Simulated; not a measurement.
# Li2Ga: from a trial structure to a relaxed crystal

Computed with an electronic-structure code, DFT PBE, scalar-relativistic, plane waves, PAW. Cutoff 420 eV, Γ-centred k mesh, Gaussian smearing, no spin polarisation in the final step.

The start puts Li2Ga on the beta-cristobalite structure type (Fd-3m, No. 227), with Ga in place of Si, Li in place of O, at a guessed volume.

```
CELL_PARAMETERS angstrom
0.00000 3.80711 3.80711
3.80711 0.00000 3.80711
3.80711 3.80711 0.00000
ATOMIC_POSITIONS crystal
Li 0.62500 0.62500 0.62500
Li 0.12500 0.62500 0.62500
Li 0.62500 0.62500 0.12500
Li 0.62500 0.12500 0.62500
Ga 0.50000 0.50000 0.50000
Ga 0.75000 0.75000 0.75000
```

Steps on the 4×4×4 mesh (6 atoms). 12 of 19 steps are shown, and the free energy counts from the last. Trial steps that were taken back and renewals of the plane-wave basis can be among the rows.

```
step  ΔF (meV/atom) V (Å³/atom) P (GPa)
   1         3062.3        18.39    52.26
   3         1694.9        24.32    25.62
   4         1247.0        27.70    17.23
   6          782.6        35.39     2.45
   8          772.8        36.68     0.00
   9          545.0        36.68     7.99
  11          239.6        45.33     3.84
  12          142.5        50.41     2.36
  14           73.0        60.88    -0.21
  16           13.9        65.02     0.55
  17            1.2        71.47     0.12
  19            0.0        73.58     0.02
```

A final relaxation ran on a 6×6×6 mesh. The relaxed crystal, Fd-3m (No. 227):

```cif
data_structure
_symmetry_space_group_name_H-M 'Fd-3m:1'
_symmetry_Int_Tables_number 227
_cell_length_a 12.0869
_cell_length_b 12.0869
_cell_length_c 12.0869
_cell_angle_alpha 90.000
_cell_angle_beta 90.000
_cell_angle_gamma 90.000
_cell_volume 1765.82
loop_
_atom_site_label
_atom_site_type_symbol
_atom_site_symmetry_multiplicity
_atom_site_Wyckoff_symbol
_atom_site_fract_x
_atom_site_fract_y
_atom_site_fract_z
_atom_site_occupancy
Li1 Li 16 c 0.12500 0.12500 0.12500 1
Ga1 Ga 8 a 0.50000 0.00000 0.50000 1
```

```
Volume per atom          : 73.58 Å³
Density                  : 0.63 g/cm³
Energy over the elements : 0.85 eV/atom
Gap on the 6×6×6 mesh    : 0 eV (a metal)
```

Energies over the elements count from the elements' standard structures at the same level, with no empirical corrections.

The final run used a 6×6×6 mesh on its 6-atom cell and 0.10 eV smearing. The k mesh leaves about 4 meV/atom of noise in metals.

Symmetry constrained the relaxation, so the result can be a saddle point.

Cost: 3 runs of about 1.8 core-minutes in all, on Arm Neoverse V2 (shared hosts).